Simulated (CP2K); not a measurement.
**GFN1-xTB run of C2H3F2 (SMILES [CH2]C(F)F)**

What is the energy change on altering one bond length of C2H3F2 at GFN1-xTB? 

Program for the calculation: CP2K 2026.2.

5 further runs of the same task are left out: 2 that didn't finish, 3 set aside as unsound or not needed. Runs told in other sessions of the task aren't counted.

## 1. Starting point

C2H3F2: 7 atoms, total charge 0, spin state doublet. SMILES: `[CH2]C(F)F`. The coordinates come from a PBE0-D4/def2-TZVP relaxation. This is one conformer, not always the lowest.

Bond lengths: C1–C2 1.473 Å, C2–F3 1.362 Å, C2–F4 1.361 Å, C1–H5 1.081 Å, C1–H6 1.081 Å, C2–H7 1.100 Å. Angles: C1–C2–F3 110.7°, C1–C2–F4 110.7°, F3–C2–F4 107.7°, C1–C2–H7 113.7°, F3–C2–H7 106.8°, F4–C2–H7 106.9°, C2–C1–H5 119.5°, C2–C1–H6 119.4°, H5–C1–H6 120.7°.

## 2. A single-point energy at GFN1-xTB

molecule.xyz reads:

```xyz
7

C     -0.468000     0.743100    -0.025100
C      0.348800    -0.483100    -0.009500
F      0.499900    -0.944400     1.262800
F     -0.245800    -1.466400    -0.738900
H     -1.057400     0.978000    -0.899700
H     -0.376000     1.451700     0.785400
H      1.359700    -0.346900    -0.420900
```

calc.inp reads:

```
&GLOBAL
 PROJECT calc
 RUN_TYPE ENERGY
 PRINT_LEVEL MEDIUM
&END

&FORCE_EVAL
 METHOD Quickstep
 &DFT
  CHARGE 0
  MULTIPLICITY 2
  UKS T
  &QS
   METHOD XTB
   EPS_DEFAULT 1.0E-10
   &XTB
    GFN_TYPE TBLITE
    &TBLITE
     METHOD GFN1
    &END
    CHECK_ATOMIC_CHARGES F
   &END
  &END
  &POISSON
   PERIODIC NONE
   POISSON_SOLVER ANALYTIC
  &END
  # SCF settings
  &SCF
   SCF_GUESS ATOMIC
   EPS_SCF 1.0E-07
   MAX_SCF 150
   ADDED_MOS 8
   &DIAGONALIZATION
    ALGORITHM STANDARD
   &END
   &MIXING
    METHOD DIRECT_P_MIXING
    ALPHA 0.4
   &END
   &SMEAR ON
    METHOD FERMI_DIRAC
    ELECTRONIC_TEMPERATURE [K] 300
    FIXED_MAGNETIC_MOMENT 1.0
   &END
  &END
  # extra output
  &PRINT
   &MOMENTS
    PERIODIC F
    REFERENCE COM
    MAX_MOMENT 1
   &END
   &MO ON
    ENERGIES T
    OCCUPATION_NUMBERS T
    NDIGITS 6
    &EACH
     QS_SCF 0
    &END
    ADD_LAST NUMERIC
   &END
   &HIRSHFELD OFF
   &END
  &END
 &END
 &SUBSYS
  # box in angstrom
  &CELL
   ABC [angstrom] 14.4 14.9 14.2
   PERIODIC NONE
  &END
  &TOPOLOGY
   COORD_FILE_NAME molecule.xyz
   COORD_FILE_FORMAT XYZ
   &CENTER_COORDINATES
   &END
  &END
 &END
&END
```

Started as:

```
$ OMP_NUM_THREADS=1 cp2k.psmp -i calc.inp > calc.out 2>&1
```

What it wrote:

```text
CP2K| version string:                                       CP2K version 2026.2
[...]
 GLOBAL| Method name                                                        CP2K
[...]
 GLOBAL| Run type                                                         ENERGY
[...]
                             - Atoms:                                          7
[...]
                             - Spherical basis functions:                     22
[...]
 Number of electrons:                                                         13
[...]
  *** SCF run converged in    14 steps ***
[...]
  Fermi energy:                                                -0.28720635503251
[...]
 TB_DIPOLE| Moment [Debye]          0.52847853       2.42194439      -0.83457074
 TB_DIPOLE| Derivative [a.u.]       0.00000000       0.00000000       0.00000000
[...]
 ENERGY| Total FORCE_EVAL ( QS ) energy [hartree]            -16.057927650975913
[...]
```

It took 0.28 s on 1 thread of Arm Neoverse V1, shared host.

## 3. The distorted shape at the same level

molecule.xyz reads:

```xyz
7

C     -0.170688     1.234770     0.339615
C      0.646112     0.008570     0.355215
F      0.797212    -0.452730     1.627515
F     -0.245800    -1.466400    -0.738900
H     -0.760088     1.469670    -0.534985
H     -0.078688     1.943370     1.150115
H      1.657012     0.144770    -0.056185
```

gas.inp reads:

```
&FORCE_EVAL
  METHOD QUICKSTEP
  &DFT
    MULTIPLICITY 2
    LSD T
    &QS
      METHOD XTB
      EPS_DEFAULT 1.0E-10
      &XTB
        GFN_TYPE TBLITE
        &TBLITE
          METHOD GFN1
        &END TBLITE
        CHECK_ATOMIC_CHARGES F
      &END XTB
    &END QS
    &POISSON
      PERIODIC NONE
      POISSON_SOLVER ANALYTIC
    &END POISSON
    &SCF
      SCF_GUESS ATOMIC
      EPS_SCF 1.0E-07
      MAX_SCF 150
      ADDED_MOS 8
      &DIAGONALIZATION
        ALGORITHM STANDARD
      &END DIAGONALIZATION
      &MIXING
        METHOD DIRECT_P_MIXING
        ALPHA 0.4
      &END MIXING
      &SMEAR ON
        METHOD FERMI_DIRAC
        ELECTRONIC_TEMPERATURE [K] 300
        FIXED_MAGNETIC_MOMENT 1.0
      &END SMEAR
    &END SCF
    &PRINT
      &MOMENTS
        PERIODIC F
        REFERENCE COM
        MAX_MOMENT 1
      &END MOMENTS
      &MO ON
        ENERGIES T
        OCCUPATION_NUMBERS T
        NDIGITS 6
        &EACH
          QS_SCF 0
        &END EACH
        ADD_LAST NUMERIC
      &END MO
      &HIRSHFELD OFF
      &END HIRSHFELD
    &END PRINT
  &END DFT
  &SUBSYS
    &CELL
      ABC 14.4 15.4 14.4
      PERIODIC NONE
    &END CELL
    &TOPOLOGY
      COORD_FILE_NAME molecule.xyz
      COORD_FILE_FORMAT XYZ
      &CENTER_COORDINATES
      &END CENTER_COORDINATES
    &END TOPOLOGY
  &END SUBSYS
&END FORCE_EVAL

&GLOBAL
  PROJECT gas
  RUN_TYPE ENERGY
  PRINT_LEVEL MEDIUM
&END GLOBAL
```

Started as:

```
$ OMP_NUM_THREADS=1 cp2k.psmp gas.inp > gas.out
```

What it wrote:

```text
CP2K| version string:                                       CP2K version 2026.2
[...]
 GLOBAL| Method name                                                        CP2K
[...]
 GLOBAL| Run type                                                         ENERGY
[...]
                             - Atoms:                                          7
[...]
                             - Spherical basis functions:                     22
[...]
 Number of electrons:                                                         13
[...]
  *** SCF run converged in    27 steps ***
[...]
  Fermi energy:                                                -0.42091152080827
[...]
 TB_DIPOLE| Moment [Debye]          1.11742268       4.34953594       0.46871769
 TB_DIPOLE| Derivative [a.u.]       0.00000000       0.00000000       0.00000000
[...]
 ENERGY| Total FORCE_EVAL ( QS ) energy [hartree]            -15.966185915780924
[...]
```

Run time: 0.32 s. Hardware: 1 thread of Arm Neoverse V1, shared host.

## 4. Results

At GFN1-xTB:

| quantity | value |
| --- | --- |
| first shape: total energy | -16.05793 Eh |
| first shape: dipole moment (from atomic charges alone) | 2.62 D |
| first shape: HOMO energy (highest over α and β) | -11.45 eV |
| first shape: LUMO energy (lowest over α and β) | -10.16 eV |
| first shape: dispersion energy | -3.28 kJ/mol |
| distorted shape: total energy | -15.96619 Eh |
| distorted shape: dipole moment (from atomic charges alone) | 4.52 D |
| distorted shape: HOMO energy (highest over α and β) | -12.21 eV |
| distorted shape: LUMO energy (lowest over α and β) | -11.36 eV |
| distorted shape: dispersion energy | -3.57 kJ/mol |
| energy change with the C2–F4 bond stretched from 1.361 to 2.042 Å | 2.496 eV |

What this shows: With the C2–F4 bond stretched from 1.361 to 2.042 Å the energy rises by 2.50 eV (58 kcal/mol). The first shape isn't relaxed at this level, so the change isn't measured from a minimum. The dipole (first shape) comes from point charges on the atoms alone, without atomic dipoles, so it is partial. The dipole (distorted shape) comes from point charges on the atoms alone, without atomic dipoles, so it is partial.
